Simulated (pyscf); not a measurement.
Atom transfer: Cl–GeH(Cl)–Cl + Cl• → Cl–Cl + Cl–GeH•–Cl

Gas phase, doublet surface, charge 0. Bonds broken: Cl1–Ge2. Bonds formed: Cl1–Cl6. Structures and frequencies: ωB97X-D3(BJ)/def2-SVP in PySCF.

Transition state (Å):

```xyz
6

Cl     2.0565    -0.9544    -0.1254
Ge    -0.3357     0.4529    -0.3530
Cl    -0.7861     2.5080    -0.8155
Cl    -1.0120    -0.7766    -1.9808
H     -1.0789     0.0407     0.9373
Cl     2.4078     0.6166     1.3313
```

One imaginary mode, 956i cm⁻¹; descent along it reached the two sides named, in the forms told below.

```json
[
 {"bond": "Cl1–Ge2", "change": "breaks", "reactant side (Å)": "2.158", "saddle": "2.8", "product side": "3.3"},
 {"bond": "Cl1–Cl6", "change": "forms", "reactant side (Å)": "2.8", "saddle": "2.171", "product side": "2.022"}
]
```

Electronic energies relative to the separated reactants (kJ/mol):

| level | barrier | reaction energy | reverse barrier |
|---|---|---|---|
| ωB97X-D3(BJ)/def2-TZVP | 212.3 | +170.7 | 41.7 |
| PBE/def2-TZVP | 121.3 | +114.8 | 6.6 |
| r²SCAN/def2-TZVP | 158.8 | +146.6 | 12.3 |
| B3LYP-D3(BJ)/def2-TZVP | 161.6 | +144.3 | 17.3 |
| PBE0-D3(BJ)/def2-TZVP | 174.2 | +148.5 | 25.8 |
| M06-2X/def2-TZVP | 196.5 | +152.6 | 43.8 |
| ωB97M-D3(BJ)/def2-TZVP | 199.3 | +150.5 | 48.8 |
| HF/def2-TZVP | 322.8 | +221.3 | 101.4 |

With ωB97M-D3(BJ)/def2-TZVP energies and thermal terms (ideal gas, 1 atm, RRHO with modes under 100 cm⁻¹ raised to 100, one conformer, R ln 2 for chiral ones without a mode under 150 cm⁻¹), in kJ/mol:

```tsv
T (K)	ΔH‡	ΔG‡	ΔH	ΔG
298	194.9	222.0	+145.9	+132.2
600	194.5	249.5	+143.9	+119.1
900	193.8	277.1	+141.7	+107.2
1200	192.9	305.1	+139.4	+96.1
```

On the reactant side the descent ends in what is likely a three-electron adduct, which functionals tend to overbind, 19.6 kJ/mol under the separated species and 231.9 kJ/mol under the saddle at ωB97X-D3(BJ)/def2-TZVP. The same reactants have a lower path, an identity exchange that gives Cl• + Cl–GeH(Cl)–Cl back and so no new product (barrier +136.1 kJ/mol at ωB97M-D3(BJ)/def2-TZVP, against +199.3 kJ/mol here). One saddle was located; it need not be the lowest between these sides. The angle at the transferred Cl is 80°: a side-on saddle, likely not the lowest. Left out: orbital degeneracy and the spin-orbit lowering of Cl. Elements up to Kr have no core potential and no relativistic terms here.
